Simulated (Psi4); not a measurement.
# BH3F− (SMILES [BH3-]F): HF-D4/jun-cc-pVTZ (density fitting)

Aim: the vertical singlet–triplet gap of BH3F− at HF-D4/jun-cc-pVTZ (density fitting), from 2 runs. The job is set up through a QCSchema input.

Program for the calculation: Psi4 1.11.

4 further runs of the same task are left out: 2 that didn't finish, 2 set aside as unsound or not needed.

**1. Starting point**

BH3F− has 5 atoms, charge -1, and is taken as a singlet. As SMILES, `[BH3-]F`. Geometry: relaxed at GFN2-xTB.

Bond lengths: B1–F2 1.447 Å, B1–H3 1.227 Å, B1–H4 1.228 Å, B1–H5 1.228 Å. Angles: F2–B1–H3 108.4°, F2–B1–H4 108.4°, F2–B1–H5 108.4°, H3–B1–H4 110.7°, H3–B1–H5 110.5°, H4–B1–H5 110.5°.

**2. Vibrational wavenumbers at HF-D4/jun-cc-pVTZ (density fitting)**

Contents of bfh3.json:

```json
{
 "schema_name": "qcschema_input",
 "schema_version": 1,
 "molecule": {
  "schema_name": "qcschema_molecule",
  "schema_version": 2,
  "symbols": ["B", "F", "H", "H", "H"],
  "geometry": [-0.06755771, 0.05533118, -0.06404282, 1.61675519, -1.35665328, 1.56274681, -2.01698028, 0.49928454, 1.11134793, -0.5188432, -1.23075973, -1.94176918, 0.98660711, 2.03277839, -0.66828275],
  "molecular_charge": -1,
  "molecular_multiplicity": 1
 },
 "driver": "hessian",
 "model": {
  "method": "hf-d4",
  "basis": "jun-cc-pVTZ"
 },
 "keywords": {
  "scf_type": "df",
  "rotational_symmetry_number": 3
 }
}
```

Run with:

```
$ psi4 --qcschema bfh3.json -n 1 --memory 1600MB
```

stdout:

```text
[...]
  Running in c1 symmetry.
[...]
  Nuclear repulsion =   30.284623569630071
[...]
  Multiplicity = 1
[...]
  Nalpha       = 9
  Nbeta        = 9
[...]
    Number of basis functions: 120
[...]
   @DF-RHF iter   1:  -125.88387836822702   -8.58893e-01   3.21290e-03 DIIS/ADIIS
[...]
  -Total Gradient:
     Atom            X                  Y                   Z
    ------   -----------------  -----------------  -----------------
       1       -0.007999126996     0.006286058796    -0.007268742344
       2       -0.001036205371     0.000889119951    -0.001015314182
       3        0.006583775582    -0.002552053704    -0.000964820968
       4        0.003017634626     0.001470256410     0.006105816027
       5       -0.000566077841    -0.006093381454     0.003143061467
[...]
   @DF-RHF iter  10:  -125.95729136084994   -4.19220e-12   2.70885e-09 DIIS
[...]
    Orbital Energies [Eh]
    ---------------------
    Doubly Occupied:
       1A    -25.997424     2A     -7.340369     3A     -1.291204
       4A     -0.497043     5A     -0.387085     6A     -0.387027
       7A     -0.345722     8A     -0.188167     9A     -0.187768
[...]
  @DF-RHF Final Energy:  -125.95729136084994
   => Energetics <=
    Nuclear Repulsion Energy =             30.2846235696300710
    One-Electron Energy =                -239.2243597805552326
    Two-Electron Energy =                  82.9903694875664968
    Total Energy =                       -125.9572913608499363
[...]
 Multipole Moments:
 ------------------------------------------------------------------------------------
     Multipole            Electronic (a.u.)      Nuclear  (a.u.)        Total (a.u.)
 ------------------------------------------------------------------------------------
 L = 1.  Multiply by 2.5417464519 to convert [e a0] to [Debye]
 Dipole X            :          2.5254264           -1.9581879            0.5672385
 Dipole Y            :         -2.1221828            1.6446980           -0.4774849
 Dipole Z            :          2.4442075           -1.8942086            0.5499989
 Magnitude           :                                                    0.9231739
[...]
```

Run time: 27 s. Hardware: 1 thread of Intel Xeon 6975P-C (Granite Rapids), shared host; peak memory 0.36 GiB.

**3. The triplet: a single-point energy at UHF-D4/jun-cc-pVTZ (density fitting)**

Contents of bfh3.json:

```json
{
  "schema_name": "qcschema_input",
  "schema_version": 1,
  "molecule": {
    "schema_name": "qcschema_molecule",
    "schema_version": 2,
    "symbols": ["B", "F", "H", "H", "H"],
    "geometry": [-0.06755771, 0.05533118, -0.06404282, 1.61675519, -1.35665328, 1.56274681, -2.01698028, 0.49928454, 1.11134793, -0.5188432, -1.23075973, -1.94176918, 0.98660711, 2.03277839, -0.66828275],
    "molecular_charge": -1,
    "molecular_multiplicity": 3
  },
  "driver": "energy",
  "model": {
    "method": "hf-d4",
    "basis": "jun-cc-pVTZ"
  },
  "keywords": {
    "reference": "uhf",
    "scf_type": "df"
  }
}
```

Run with:

```
$ psi4 --qcschema bfh3.json -n 1 --memory 1600MB
```

stdout:

```text
[...]
  Running in c1 symmetry.
[...]
  Nuclear repulsion =   30.284623569630071
[...]
  Multiplicity = 3
[...]
  Nalpha       = 10
  Nbeta        = 8
[...]
    Number of basis functions: 120
[...]
   @DF-UHF iter   1:  -125.62923717205939   -6.04252e-01   3.06257e-03 DIIS/ADIIS
[...]
   @DF-UHF iter  23:  -125.77707790324042   -3.70141e-07   7.09491e-07 DIIS
[...]
   @S^2 Observed:                2.013477790E+00
[...]
    Orbital Energies [Eh]
    ---------------------
    Alpha Occupied:
       1A    -26.143398     2A     -7.516922     3A     -1.433627
       4A     -0.693528     5A     -0.557745     6A     -0.525089
       7A     -0.517227     8A     -0.412529     9A     -0.339519
      10A      0.036367
    Alpha Virtual:
      11A      0.144785    12A      0.149063    13A      0.160585
      14A      0.269809    15A      0.275883    16A      0.279193
      17A      0.306445    18A      0.316242    19A      0.318867
      20A      0.387587    21A      0.395624    22A      0.416221
      23A      0.429936    24A      0.436250    25A      0.440582
[...]
  @DF-UHF Final Energy:  -125.77707790324042
   => Energetics <=
    Nuclear Repulsion Energy =             30.2846235696300710
    One-Electron Energy =                -236.5667936650326624
    Two-Electron Energy =                  80.5130168296534379
    Total Energy =                       -125.7770779032404249
  UHF NO Occupations:
  HONO-2 :    8  A 1.9950598
  HONO-1 :    9  A 1.0000000
[...]
 Multipole Moments:
 ------------------------------------------------------------------------------------
     Multipole            Electronic (a.u.)      Nuclear  (a.u.)        Total (a.u.)
 ------------------------------------------------------------------------------------
 L = 1.  Multiply by 2.5417464519 to convert [e a0] to [Debye]
 Dipole X            :          2.9068199           -1.9581879            0.9486320
 Dipole Y            :         -4.7794776            1.6446980           -3.1347796
 Dipole Z            :          4.1232105           -1.8942086            2.2290019
 Magnitude           :                                                    3.9617162
[...]
```

The result, in JSON:

```text
{
 "driver": "energy",
 "model": {
  "method": "hf-d4",
  "basis": "jun-cc-pVTZ"
 },
 "success": true,
 "return_result": -125.77707790324042,
 "properties": {
  "calcinfo_nbasis": 120,
  "calcinfo_nmo": 120,
  "calcinfo_nalpha": 10,
  "calcinfo_nbeta": 8,
  "calcinfo_natom": 5,
  "nuclear_repulsion_energy": 30.28462356963007,
  "return_energy": -125.77707790324042,
  "scf_one_electron_energy": -236.56679366503266,
  "scf_two_electron_energy": 80.51301682965344,
  "scf_dispersion_correction_energy": -0.007924637491266878,
  "scf_dipole_moment": [0.9486319909689673, -3.134779604596787, 2.229001909642322],
  "scf_total_energy": -125.77707790324042,
  "scf_iterations": 23
 }
}
```

It took 3.3 s on 1 thread of Intel Xeon 6975P-C (Granite Rapids), shared host; peak memory 0.24 GiB.

**4. Results**

Level: HF-D4/jun-cc-pVTZ (density fitting).

| quantity | value |
| --- | --- |
| singlet: total energy | -125.95729 Eh |
| singlet: HOMO energy | -5.11 eV |
| singlet: LUMO energy | 4.67 eV |
| singlet: HOMO–LUMO gap (to an unbound level, set by the basis) | 9.78 eV |
| singlet: dispersion energy | -20.81 kJ/mol |
| triplet: total energy | -125.77708 Eh |
| triplet: HOMO energy (highest over α and β) | 0.99 eV |
| triplet: LUMO energy (lowest over α and β) | 1.47 eV |
| triplet: dispersion energy | -20.81 kJ/mol |
| triplet: ⟨S²⟩ | 2.013 |
| vertical energy of the triplet above the singlet | 4.904 eV |

**Reading.** At this shape the triplet lies 4.90 eV (473 kJ/mol) above the singlet. For an anion a state so high probably lies above electron detachment. The HOMO (triplet) lies at positive energy, 0.99 eV: the electron is unbound at this level or held by a compact basis; values depend on the basis.
